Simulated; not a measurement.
A first try at a single point from an input written key by key of C₄H₈O, SMILES CC(C)C=O, using the program through its Python package.

The script, `deck.py`:
```python
# -*- coding: utf-8 -*-
"""C4H8O through the session interface."""

import dft as az
import numpy as np
import pandas as pd

deck = {
    "crystal": {
        "periodic": [False, False, False],
        "atoms": [
            {"symbol": "C", "position_ang": [-1.3384, -0.1239, 0.1767]},
            {"symbol": "C", "position_ang": [0.1125, -0.3241, 0.2363]},
            {"symbol": "C", "position_ang": [0.7049, -0.3272, -1.1681]},
            {"symbol": "C", "position_ang": [0.8198, 0.7428, 1.1248]},
            {"symbol": "O", "position_ang": [1.6995, 1.4302, 0.7919]},
            {"symbol": "H", "position_ang": [-1.8787, -0.8323, -0.441]},
            {"symbol": "H", "position_ang": [-1.808, -0.0958, 1.1684]},
            {"symbol": "H", "position_ang": [-1.5721, 0.916, -0.2826]},
            {"symbol": "H", "position_ang": [0.3038, -1.2734, 0.7576]},
            {"symbol": "H", "position_ang": [0.6015, 0.6355, -1.635]},
            {"symbol": "H", "position_ang": [1.8047, -0.5205, -1.0782]},
            {"symbol": "H", "position_ang": [0.3076, -1.1002, -1.7613]},
            {"symbol": "H", "position_ang": [-1.0384, -0.1239, 0.1767]},
        ],
    },
    "basis": {"gaussian": {"orbitals": "def2-SVP"}},
    "correlation": {"method": "mp2"},
    "output": {"forces": True},
}
session = az.Session.from_dict(deck)
data = session.plan(threads=1).execute().report

print("reference energy %16.6f eV" % data["reference_energy_ev"])
print("total energy     %16.6f eV" % data["free_energy_ev"])
print("occupied orbitals outside the frozen core (up, down):", data["n_occupied"], " frozen:", data["n_frozen"], " virtual:", data["n_virtual"])
symbols = ["C", "C", "C", "C", "O", "H", "H", "H", "H", "H", "H", "H", "H"]
print("correlation energy", round(data["free_energy_ev"] - data["reference_energy_ev"], 5), "eV")
cluster = data["correlation"].get("coupled_cluster")
if cluster:
    print("cycles", cluster["cycles"], " T1 diagnostic", round(cluster["t1_diagnostic"], 4), " largest double", round(cluster["largest_double"], 4))
state = data["mean_field"]["state"]
print(f"mean field: {state['energy']['hartree']:.7f} Ha, <S^2> = {abs(state['spin_squared']):.4f}, stability: {state.get('stability', {}).get('kind')}")

forces = np.array(data["forces_ev_ang"])
print("largest force", round(float(np.linalg.norm(forces, axis=1).max()), 4), "eV/A, rms", round(float(np.sqrt((forces ** 2).mean())), 4))
charges = data["charge_distribution"]
table = pd.DataFrame({"atom": symbols, "mulliken": charges["mulliken_charges_e"], "lowdin": charges["lowdin_charges_e"]})
print(table.round(3).to_string())
print("dipole (e A):", np.round(charges["dipole_moment_e_ang"], 4) + 0.0)
```

Running `python deck.py` prints:
```text
reference energy     -6177.094773 eV
total energy         -6197.508017 eV
occupied orbitals outside the frozen core (up, down): [15, 15]  frozen: 5  virtual: [90, 90]
correlation energy -20.41324 eV
mean field: -227.0040459 Ha, <S^2> = 0.0000, stability: minimum
largest force 639.8216 eV/A, rms 144.2305
   atom  mulliken  lowdin
0     C     1.645   0.566
1     C     0.341   0.086
2     C    -0.037   0.079
3     C    -0.351  -0.405
4     O    -0.220   0.031
5     H     0.168   0.149
6     H     0.162   0.157
7     H     0.199   0.184
8     H     0.089   0.039
9     H     0.052   0.009
10    H     0.082   0.038
11    H     0.022  -0.018
12    H    -2.150  -0.913
dipole (e A): [-1.1598 -0.8208 -0.8185]
```

No error stopped it. What is wrong with the input all the same?

The fault: two atoms almost overlap. Mended:

```diff
--- before
+++ after
@@ -23,3 +23,3 @@
             {"symbol": "H", "position_ang": [0.3076, -1.1002, -1.7613]},
-            {"symbol": "H", "position_ang": [-1.0384, -0.1239, 0.1767]},
+            {"symbol": "H", "position_ang": [0.2634, 0.8382, 2.1253]},
         ],
```

The mended script runs so:

Output of `python deck.py`:
```text
reference energy     -6280.492033 eV
total energy         -6300.704875 eV
occupied orbitals outside the frozen core (up, down): [15, 15]  frozen: 5  virtual: [90, 90]
correlation energy -20.21284 eV
mean field: -230.8038251 Ha, <S^2> = 0.0000, stability: minimum
largest force 5.5483 eV/A, rms 1.4464
   atom  mulliken  lowdin
0     C    -0.056   0.029
1     C    -0.254  -0.170
2     C     0.005   0.056
3     C     0.188  -0.058
4     O    -0.167   0.120
5     H     0.049   0.003
6     H     0.038   0.001
7     H     0.040   0.022
8     H     0.049   0.019
9     H     0.038   0.000
10    H     0.042   0.012
11    H     0.026  -0.011
12    H     0.002  -0.023
dipole (e A): [-0.3325 -0.297   0.0367]
```

Reading the output:
- Total energies depend on the basis set; only differences at equal settings carry meaning.
- The geometry is a force-field or estimated start, not a minimum of this method, and the basis set is short of its limit.
- The Löwdin charges here are taken after orthogonalising the functions within each atom; they differ from plain Löwdin charges, and their signs can be unphysical.
- Finished in 6.2 s on 1 thread of Arm Neoverse V1, on a shared host, peak memory 0.35 GiB.
